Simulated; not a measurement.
Input for the program: R-CAM-B3LYP/def2-TZVPPD on H2O (SMILES O). Files ending in .json are basis or fitting sets from the Basis Set Exchange.

Input:
```yaml
crystal:
  periodic: [false, false, false]
  atoms:
    - {symbol: O, position_ang: [0.55588435, 0.48663644, 1.37382756]}
    - {symbol: H, position_ang: [1.00482369, -0.30707393, 1.06305605]}
    - {symbol: H, position_ang: [-0.25499551, 0.54365557, 0.85674840]}
basis:
  gaussian:
    orbitals: def2-TZVPPD.json
hamiltonian:
  xc: {name: CAM-B3LYP}
scf: {lower_state_search: off}
```

The log:

```
Functional definition: CAM-B3LYP
[...]
these checks for a lower state are left out or cut short: stability, starts, cluster_reference, orbital_swaps, neighbouring_geometries, increment
integrals: 0.01 GiB planned
302 factors; their error is unknown
integrals: 0.04 GiB planned
104 factors; integrals over basis functions are off by at most 3.9e-5 eV
mean field: 0.13 GiB planned
mean field evaluation 1: about -2076.2724 eV, gradient 4.9e1 eV
mean field evaluation 2: about -2072.8755 eV, gradient 6.7e1 eV
mean field evaluation 4: about -2080.0698 eV, gradient 2.4e-1 eV
mean field evaluation 8: about -2080.0742 eV, gradient 2.3e-1 eV
mean field evaluation 16: about -2080.0742 eV, gradient 2.1e-6 eV
mean field -2080.07424149 eV, -76.4413184497 hartree, gradient 2.1e-6 eV, S^2 0.000000; 0 other end points of the search recorded, 0 dependent functions left out
reference -2080.07433313 eV, -76.4413218174 hartree; 5, 5 occupied and 69, 69 virtual orbitals, 302 factors
Total energy: -2080.07433313 eV, -76.4413218174 hartree
Checks for a lower state left out: stability, starts, cluster_reference, orbital_swaps, neighbouring_geometries, increment
```

Self-consistency was reached.

Cost: very roughly 0.5 core-seconds.
